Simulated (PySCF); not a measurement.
Several orderings of computed values.

Species are written as SMILES; each is one conformer at its optimised geometry, gas phase, non-relativistic unless stated. Electronic properties by PySCF.

The conformers computed, where there is a choice (atom-mapped SMILES and torsion angles):
- `[CH:1]#[C:2][C@:3]([CH3:4])([CH2:5][C:6]#[N:7])[NH:8][SiH3:9]`: C2–C3–C5–C6 180°, C2–C3–N8–Si9 38°
- `[CH3:1][CH2:2][CH2:3][C:4]([CH3:5])=[O:6]`: C1–C2–C3–C4 180°, C2–C3–C4–C5 180°
- `[CH3:1][N:2]([CH3:3])[C@@H:4]1[CH:5]=[CH:6][Si@H:7]1[C:8]#[N:9]`: C1–N2–C4–C5 -59°
- `[CH2:1]=[C:2]([CH2:3][CH3:4])[O:5][CH3:6]`: C1–C2–C3–C4 -99°, C1–C2–O5–C6 2°
- `[CH3:1][NH:2][C@@H:3]1[SiH2:4][C@:5]12[CH2:6][C@@H:7]2[C:8]#[N:9]`: C1–N2–C3–Si4 -91°
- `[CH3:1][CH:2]([CH3:3])[n+:4]1[cH:5][cH:6][n:7]([CH3:8])[n:9]1`: C1–C2–N4–C5 61°
- `[CH3:1][C:2](=[O:3])[c:4]1[cH:5][cH:6][o:7][cH:8]1`: C1–C2–C4–C5 0°
- `[CH3:1][CH2:2][C@@H:3]1[CH2:4][C@@H:5]1[S:6](=[O:7])(=[O:8])[O-:9]`: C1–C2–C3–C4 152°, C4–C5–S6–O7 -21°
- `[N:1]#[C:2][CH2:3][SiH2:4][NH:5][C@@H:6]1[C@@H:7]2[CH2:8][C@H:9]12`: C2–C3–Si4–N5 -175°, C3–Si4–N5–C6 180°, Si4–N5–C6–C7 -54°

The conformers of `CP1(=N)CCSCC1` aren't listed.

Question: Rank by HOMO–LUMO gap, lowest first (PBE0/pcSseg-1 at GFN2-xTB geometries).
A. `C#C[C@](C)(CC#N)N[SiH3]`
B. `FC(Cl)(Cl)Cl`
C. `C(=O)(CCC)C`
D. `C(=C)(OC)CC`
E. `[C@H]1(N(C)C)[Si@@H](C=C1)C#N`

Answer: E (5.53 eV), C (6.93 eV), A (7.32 eV), D (7.58 eV), B (7.89 eV).

Question: Give the two extremes of that set in kcal/mol.

Answer: `CN(C)[C@@H]1C=C[Si@H]1C#N`: 128 kcal/mol; `FC(Cl)(Cl)Cl`: 182 kcal/mol.

Question: Rank by dipole moment, highest first (PBE0/pcSseg-1 at GFN2-xTB geometries).
A. `FC(Cl)(Cl)Cl`
B. `N#C[C@@H]1[C@]2(C1)[SiH2][C@H]2NC`
C. `CN(C)[C@@H]1C=C[Si@H]1C#N`
D. `COC(CC)=C`
E. `CCCC(C)=O`

Answer: C (3.98 D), B (3.65 D), E (2.77 D), D (0.68 D), A (0.41 D).

Question: Rank by HOMO energy, lowest first (PBE0/pcSseg-1 at GFN2-xTB geometries).
A. `CC(=O)c1ccoc1`
B. `FC(Cl)(Cl)Cl`
C. `C=C(CC)OC`
D. `CP1(=N)CCSCC1`
E. `CC(C)[n+]1ccn(C)n1`

Answer: E (-13.16 eV), B (-9.28 eV), A (-7.12 eV), C (-6.53 eV), D (-6.31 eV).

Question: Rank by smallest rotational constant, highest first (GFN2-xTB).
A. `CCCC(C)=O`
B. `CCC(OC)=C`
C. `CN(C)[C@@H]1C=C[Si@H]1C#N`
D. `CC(C)[N+]1=NN(C)C=C1`
E. `[C@H]1(C[C@@H]1S(=O)([O-])=O)CC`
F. `CC(=O)c1ccoc1`
G. `C#C[C@](C)(CC#N)N[SiH3]`
H. `N#CC[SiH2]N[C@@H]1[C@@H]2C[C@@H]21`

Answer: B (1.971 GHz), A (1.556 GHz), F (1.197 GHz), E (1.031 GHz), D (0.968 GHz), G (0.832 GHz), C (0.735 GHz), H (0.559 GHz).

Run times: 11 timed runs behind this (PBE0/pcSseg-1 NMR shielding; inputs of 5 to 21 atoms) needed 8.8 s to 2.4 min of wall time each (median 70 s), on one thread of Arm Neoverse N1 or Intel Xeon at 2.5 GHz (where recorded). Some hosts were shared with other jobs.
